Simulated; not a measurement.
The input, for the program:

```yaml
crystal:
  periodic: [false, false, false]
  atoms:
    - {symbol: Ta, position_ang: [0.000000, 0.000000, 0.000000]}
    - {symbol: N, position_ang: [0.000000, 0.000000, 2.115400]}
basis:
  gaussian: {orbitals: def2-SVP}
total_charge: 1
magnetization: {spin_polarized: false, initial_magnetization: 7}
hamiltonian: {pseudopotentials: {relativity: scalar}}
correlation: {method: ccsd, electrons: all}
output: {forces: true}
```

```sh
$ dft run in.yaml --threads 1 --pin off --events-out ev --progress --plain --max-ram 2393MiB
```

The program prints:

```
457 factors; integrals over basis functions are off by at most 1.1e-3 eV
mean field evaluation 1: about -3002.5426 eV, gradient 1.2e1 eV
mean field evaluation 2: about -3002.6637 eV, gradient 1.2e1 eV
mean field evaluation 4: about -3003.6490 eV, gradient 1.6e0 eV
mean field evaluation 8: about -3003.7043 eV, gradient 4.2e-1 eV
mean field evaluation 16: about -3003.7126 eV, gradient 4.6e-6 eV
mean field evaluation 32: about -3003.8750 eV, gradient 1.1e-1 eV
mean field evaluation 64: about -3003.7126 eV, gradient 1.6e-3 eV
mean field evaluation 96: about -2997.2079 eV, gradient 2.0e1 eV
mean field evaluation 128: about -3003.1708 eV, gradient 1.9e0 eV
mean field evaluation 160: about -3003.8112 eV, gradient 2.9e-1 eV
...
mean field evaluation 1472: about -3003.9034 eV, gradient 2.1e-1 eV
mean field evaluation 1504: about -3004.0271 eV, gradient 8.0e-1 eV
mean field evaluation 1536: about -3002.6476 eV, gradient 3.1e0 eV
mean field evaluation 1568: about -3003.9077 eV, gradient 1.8e-1 eV
mean field evaluation 1600: about -3002.9104 eV, gradient 8.3e-1 eV
determinant -3003.87521427 eV, -110.3903780247 hartree, with singles and doubles -3010.36495916 eV, -110.6288717504 hartree
determinant -3003.71255026 eV, -110.3844002324 hartree, with singles and doubles -3010.27705442 eV, -110.6256413107 hartree
determinant -3002.62668425 eV, -110.3444953928 hartree, with singles and doubles -3009.10947982 eV, -110.5827337356 hartree
determinant -3002.56239555 eV, -110.3421328267 hartree, with singles and doubles -3008.94496616 eV, -110.5766879703 hartree
determinant -3002.33736519 eV, -110.3338631134 hartree, with singles and doubles -3008.81384194 eV, -110.5718692439 hartree
determinant -3002.26694808 eV, -110.3312753322 hartree, with singles and doubles -3008.72622179 eV, -110.5686492630 hartree
determinant -3001.33962250 eV, -110.2971967456 hartree, with singles and doubles -3007.93720835 eV, -110.5396535540 hartree
determinant -3001.02147730 eV, -110.2855051255 hartree, with singles and doubles -3007.31516540 eV, -110.5167938971 hartree
determinant -3003.87521427 eV, -110.3903780247 hartree, with singles and doubles -3010.36557372 eV, -110.6288943353 hartree
determinant -3003.71255026 eV, -110.3844002324 hartree, with singles and doubles -3010.28038691 eV, -110.6257637775 hartree
reference -3003.87521427 eV, -110.3903780247 hartree; 13, 6 occupied and 33, 40 virtual orbitals, 457 factors
second order -5.79912638 eV of doubles, -0.14950850 eV of singles
cycle   1  -6.49035480 eV  change    4.7e-6 eV  update   1.7e-6
cycle   2  -6.49035237 eV  change    2.4e-6 eV  update   1.0e-6
cycle   3  -6.49035188 eV  change    4.9e-7 eV  update   4.1e-7
cycle   4  -6.49035237 eV  change   -4.9e-7 eV  update   1.4e-7
cycle   5  -6.49035224 eV  change    1.3e-7 eV  update   5.1e-8
the calculation of the forces begins
Total energy: -3010.36556651 eV, -110.6288940702 hartree
Relativity: scalar
Atom 0 at     0.000000     0.000000     0.000000 Å, force    -0.000000     0.000000    -4.569201 eV/Å
Atom 1 at     0.000000     0.000000     2.115400 Å, force     0.000000     0.000000     4.569201 eV/Å
Dipole moment:     0.000000    -0.000000     0.304316 e Å
```

Forces (eV/Å):
```
Ta   0.000  0.000 -4.569
N    0.000  0.000  4.569
```

Ran on 1 thread of Arm Neoverse V2, shared host: 14 s wall, 0.18 GiB peak host memory.
